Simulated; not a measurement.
Lattice parameter a (Å) of 26 elemental solids other than molecular ones, computed with PBE (PAW) and with PBEsol (plane waves, PAW). The set holds measured phases with no doubt noted on the run or the magnetic state but for the caveats below. 108 more of the class have both values but aren't in it, for one of these reasons: built or high-temperature cells, doubts on the run or the magnetic state, unlike cells, values of zero, layered or molecular crystals, cells that aren't cubic. Solids without a value at one level (not run, failed, or a magnetic order lost), or held back for tests, aren't counted.

All rows, in order of the shift (worked out from unrounded values):

```csv
solid,PBE,PBEsol,shift (%)
bcc Ba,5.021,4.881,-2.80
bcc Cs,6.162,6.012,-2.43
fcc Ag,4.147,4.054,-2.26
fcc Pb,5.040,4.933,-2.12
fcc Cu,3.629,3.563,-1.82
fcc Au,4.158,4.083,-1.81
fcc Sr,6.030,5.922,-1.79
bcc Rb,5.670,5.569,-1.77
grey tin (α-Sn),6.655,6.539,-1.75
fcc Pd,3.943,3.876,-1.71
fcc Ni,3.519,3.463,-1.59
bcc Fe,2.831,2.788,-1.53
diamond-structure Ge,5.761,5.675,-1.49
fcc Pt,3.970,3.918,-1.31
fcc Rh,3.830,3.780,-1.31
bcc K,5.284,5.215,-1.30
fcc Ca,5.526,5.455,-1.29
bcc V,2.997,2.959,-1.27
bcc Nb,3.310,3.271,-1.16
bcc Ta,3.319,3.281,-1.15
fcc Ir,3.871,3.830,-1.04
bcc Mo,3.161,3.130,-0.99
bcc W,3.184,3.154,-0.93
fcc Al,4.040,4.014,-0.64
bcc Na,4.197,4.171,-0.62
bcc Li,3.435,3.434,-0.03
```

The shift from PBE to PBEsol has a median of -1.40 %, and eight in ten lie between -2.19 % and -0.79 %; PBEsol is the larger in 0 of 26.

The program's runs of these crystals have no spin polarisation, but for bcc Fe, fcc Ni.

Density-functional runs with spin start from parallel moments for bcc Fe, parallel moments for fcc Ni.

Spin–orbit coupling is left out, also for the solids with elements from indium on (bcc Ta, fcc Pt, bcc Ba, grey tin (α-Sn), bcc W, fcc Ir, bcc Cs, fcc Pb, fcc Au); its size isn't shown.

Caveats: the gap of the solid is closed in this run (diamond-structure Ge). The program's density-functional and Hartree–Fock values are scalar-relativistic unless marked +SOC, with PAW data made under PBE.
